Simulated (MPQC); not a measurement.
# C2HN (SMILES C#C[N]): levels of theory compared

We compute a comparison of 3 runs (UHF/STO-3G, UHF/def2-SVP, UPBE0/def2-SVP) of C2HN. 

The calculation is run with MPQC 2.3.1.

**1. The molecule**

C2HN: 4 atoms, total charge 0, spin state triplet. SMILES: `C#C[N]`. Geometry: relaxed at GFN2-xTB.

Bond lengths: C1–C2 1.271 Å, C2–N3 1.198 Å, C1–H4 1.050 Å. Angles: C1–C2–N3 179.4°, C2–C1–H4 178.8°.

**2. Energy and forces at UHF/STO-3G (run 1)**

File run.in:

```
molecule<Molecule>: (
   symmetry = c1
   unit = angstrom
   { atoms geometry } = {
      C  [ -0.395460 0.475640 -0.264250 ]
      C  [ 0.356060 -0.419630 0.235850 ]
      N  [ 1.073050 -1.260060 0.699440 ]
      H  [ -1.033650 1.204050 -0.671050 ]
   }
)
basis<GaussianBasisSet>: (
   name = "STO-3G"
   molecule = $:molecule
   basisdir = "."
   puream = yes
)
mpqc: (
   checkpoint = no
   savestate = no
   restart = no
   do_energy = yes
   do_gradient = yes
   optimize = no
   mole<UHF>: (
      molecule = $:molecule
      basis = $:basis
      total_charge = 0
      multiplicity = 3
      memory = 1000000000
      print_evals = yes
      print_npa = yes
      maxiter = 120
      value_accuracy = 1e-08
      guess_wavefunction<ExtendedHuckelWfn>: (
         molecule = $:molecule
         total_charge = 0
         multiplicity = 3
         basis<GaussianBasisSet>: (
            name = "STO-3G"
            molecule = $:molecule
         )
      )
   )
)
```

The basis set STO-3G is read from a file made from the Basis Set Exchange's data (not shown).

Started as:

```
mpqc -o run.out run.in
```

The program printed:

```text
MPQC: Massively Parallel Quantum Chemistry
[...]
  USCF::init: total charge = 0
[...]
  iter     1 energy = -102.8531959770 delta = 1.01185e+00
[...]
  <S^2>      = 2.438397
  total scf energy = -129.0205997379
[...]
Value of the MolecularEnergy: -129.0205997379
  Gradient of the MolecularEnergy:
      1    0.0110290724
      2   -0.0144367949
      3    0.0079828046
      4    0.0573011886
      5   -0.0666412263
      6    0.0369183660
      7   -0.0804218858
      8    0.0944231693
      9   -0.0522925349
     10    0.0120916248
     11   -0.0133451481
     12    0.0073913643
[...]
      symmetry = c1
[...]
      nbasis = 16
[...]
    nalpha = 11
    nbeta = 9
[...]
```

It took 0.14 s on 1 thread of Arm Neoverse V2, shared host.

**3. Energy and gradient at UHF/def2-SVP (run 2)**

File job.in:

```
molecule<Molecule>: (
    symmetry = c1
    unit = angstrom
    { atoms geometry } = {
        C  [ -0.395460 0.475640 -0.264250 ]
        C  [ 0.356060 -0.419630 0.235850 ]
        N  [ 1.073050 -1.260060 0.699440 ]
        H  [ -1.033650 1.204050 -0.671050 ]
    }
)
basis<GaussianBasisSet>: (
    name = "def2-SVP"
    molecule = $:molecule
    basisdir = "."
    puream = yes
)
mpqc: (
    checkpoint = no
    savestate = no
    restart = no
    do_energy = yes
    do_gradient = yes
    optimize = no
    mole<UHF>: (
        molecule = $:molecule
        basis = $:basis
        total_charge = 0
        multiplicity = 3
        memory = 1000000000
        print_evals = yes
        print_npa = yes
        maxiter = 120
        value_accuracy = 1e-08
        guess_wavefunction<UHF>: (
            molecule = $:molecule
            total_charge = 0
            multiplicity = 3
            memory = 1000000000
            value_accuracy = 1e-3
            basis<GaussianBasisSet>: (
                name = "MINI (Huzinaga)"
                molecule = $:molecule
            )
        )
    )
)
```

The basis set def2-SVP is read from a file made from the Basis Set Exchange's data (not shown).

Started as:

```
mpqc job.in > job.out
```

The program printed:

```text
MPQC: Massively Parallel Quantum Chemistry
[...]
      USCF::init: total charge = 0
[...]
      iter     1 energy = -129.4548602852 delta = 4.23923e-01
[...]
  <S^2>      = 2.342942
  total scf energy = -130.5728355708
[...]
Value of the MolecularEnergy: -130.5728355708
  Gradient of the MolecularEnergy:
      1    0.0123492326
      2   -0.0153997161
      3    0.0085087305
      4   -0.0031903670
      5    0.0039673772
      6   -0.0020267053
      7   -0.0179527696
      8    0.0212355263
      9   -0.0119083926
     10    0.0087939040
     11   -0.0098031874
     12    0.0054263674
[...]
      symmetry = c1
[...]
      nbasis = 47
[...]
    nalpha = 11
    nbeta = 9
[...]
```

Wall time 1.6 s (1 thread of Arm Neoverse V2, shared host); peak memory 0.11 GiB.

**4. Energy and forces at UPBE0/def2-SVP (run 3)**

File input.in:

```
molecule<Molecule>: (
   symmetry = c1
   unit = angstrom
   { atoms geometry } = {
      C  [ -0.395460 0.475640 -0.264250 ]
      C  [ 0.356060 -0.419630 0.235850 ]
      N  [ 1.073050 -1.260060 0.699440 ]
      H  [ -1.033650 1.204050 -0.671050 ]
   }
)
basis<GaussianBasisSet>: (
   name = "def2-SVP"
   molecule = $:molecule
   basisdir = "."
   puream = yes
)
mpqc: (
   checkpoint = no
   savestate = no
   restart = no
   do_energy = yes
   do_gradient = yes
   optimize = no
   mole<UKS>: (
      molecule = $:molecule
      basis = $:basis
      total_charge = 0
      multiplicity = 3
      memory = 1000000000
      print_evals = yes
      print_npa = yes
      maxiter = 120
      value_accuracy = 1e-08
      functional<SumDenFunctional>: (
         a0 = 0.25
         coefs = [ 0.75 1 ]
         funcs: [ <PBEXFunctional>: () <PBECFunctional>: () ]
      )
      integrator<RadialAngularIntegrator>: ( grid = xfine )
      guess_wavefunction<UHF>: (
         molecule = $:molecule
         total_charge = 0
         multiplicity = 3
         memory = 1000000000
         value_accuracy = 1e-3
         basis<GaussianBasisSet>: (
            name = "STO-3G"
            molecule = $:molecule
         )
      )
   )
)
```

The basis set def2-SVP is read from a file made from the Basis Set Exchange's data (not shown).

Started as:

```
mpqc input.in > input.out
```

The program printed:

```text
MPQC: Massively Parallel Quantum Chemistry
[...]
      USCF::init: total charge = 0
[...]
      iter     1 energy = -128.3961948144 delta = 4.26175e-01
[...]
  Integrated electron density error = -0.000126541525
  iter     1 energy = -130.8159633409 delta = 1.33606e-01
  Integrated electron density error = -0.000052652032
  iter     2 energy = -130.9814541560 delta = 3.22367e-02
[...]
  Integrated electron density error = 0.000000065292
  iter    46 energy = -131.1620526281 delta = 2.31256e-08
  Integrated electron density error = 0.000000065292
  iter    47 energy = -131.1620526281 delta = 2.64822e-08
  Integrated electron density error = 0.000000065292
  iter    48 energy = -131.1620526281 delta = 1.21856e-08
[...]
  <S^2>      = 2.069194
  total scf energy = -131.1620526281
[...]
  Integrated electron density error = 0.000000065196
  Total Gradient:
[...]
Value of the MolecularEnergy: -131.1620526281
  Gradient of the MolecularEnergy:
      1    0.0096812045
      2   -0.0118443171
      3    0.0064738618
      4   -0.0076900046
      5    0.0088142878
      6   -0.0046328886
      7   -0.0144385476
      8    0.0172423377
      9   -0.0097390246
     10    0.0124473478
     11   -0.0142123084
     12    0.0078980514
[...]
        symmetry = c1
[...]
        nbasis = 47
[...]
      nalpha = 11
      nbeta = 9
[...]
```

Wall time 32 s (1 thread of Arm Neoverse V2, shared host); peak memory 0.18 GiB.

**5. All runs side by side**

```
run           level   starting guess  integration grid  energy (Eh)   ⟨S²⟩  largest force (eV/Å)  wall time
  1      UHF/STO-3G    huckel STO-3G                 –  -129.020600  2.438                 6.922     0.14 s
  2    UHF/def2-SVP  MINI (Huzinaga)                 –  -130.572836  2.343                 1.556      1.6 s
  3  UPBE0/def2-SVP           STO-3G             xfine  -131.162053  2.069                 1.260       32 s
```

**6. Outcome**

```
                       quantity          value
            run 3: total energy  -131.16205 Eh
                    run 3: ⟨S²⟩          2.069
run 3: largest force on an atom     1.260 eV/Å
```

In run 1 the basis is minimal, so the values are rough. Spin contamination of the reference: run 1 ⟨S²⟩ = 2.44, run 2 ⟨S²⟩ = 2.34. All runs together took 33 s, the longest 32 s.
